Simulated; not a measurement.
The gradient vanishes at this geometry of C2H2O.

```xyz
5

C      0.5475     0.0008    -0.0447
O      0.1109     1.2461     0.1663
C     -0.6954    -0.3638     0.0052
H      1.5626    -0.3751    -0.1800
H     -1.7559    -0.5091     0.0719
```
Charge 0, spin multiplicity 1.

Question: A frequency calculation with PBE-D3(BJ)/def2-TZVP, restricted follows. What does it show?

Answer: First-order saddle, 395i cm⁻¹. Modes (cm⁻¹): 395i, 255, 698, 824, 1055, 1259, 1683, 3129, 3373. The lowest imaginary mode moves mainly H5. Stepping along it and relaxing lowers the energy by 2.77 kcal/mol: the bonds are kept (that point against this one: C–C 1.35 against 1.30 Å; C–O 1.29 against 1.34 Å; sorted bond angles differing by up to 31°), and the point group is then C1 (minimum). The finite-difference Hessian keeps the D3 coordination weights fixed. Another start of this set ends 75.8 kcal/mol lower than the final point (C=C=O; C2v).
